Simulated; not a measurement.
`C=C1C=C1S` + HCl → `C=C1C=C1Cl` + H₂S  (substitution at a C–S bond)

Computed with an electronic-structure code on PBE0-D4/def2-TZVP structures; ΔE is electronic, products minus reactants. CCSD(T)/CBS adds triple-zeta CCSD(T) − MP2 to the extrapolated MP2 energy (def2 sets, frozen cores). This one scheme is used for every species. Functionals use def2-TZVPP. Each species was taken in one conformer, which may not be the lowest.

```json
{"level": "B97M-V", "ΔE (kJ/mol)": "41.5"}
{"level": "BHLYP-D4", "ΔE (kJ/mol)": "41.7"}
{"level": "HF/def2-TZVPP", "ΔE (kJ/mol)": "38.2"}
{"level": "HF/def2-QZVPP", "ΔE (kJ/mol)": "38.3"}
```

Task: What does CCSD(T)/CBS give? (Estimate.)

Result: The calculation gave: +40.2 kJ/mol. The listed levels differ from it by 1.3, 1.5, -2.0, -1.9 kJ/mol.

Largest T1 diagnostic among the species: 0.013.

Leaving LDA and LC-ωPBE aside and taking each functional with its dispersion term where it has one, the values, not all of them listed here, spread over 4.2 kJ/mol, from ωB97X-V to r2SCAN0-D4. From BLYP to BHLYP (50 % exact exchange), in def2-TZVPP and without D4, ΔE moves by +3.2 kJ/mol.

CCSD(T)/CBS has its own doubt, a few kJ/mol and more with outer-core shells, so smaller differences from it don't rank the levels.

Wall times of runs on species here (2 to 9 atoms): PBE0-D4/def2-TZVPP single point (4 runs), 0.2 to 4 s each; PBE0-D4/def2-TZVP vibrational analysis (4 runs), 1.5 s to 2.9 min each. They ran on 2 threads of Arm Neoverse V1 (where recorded). Some hosts were shared, and the program was a development build.
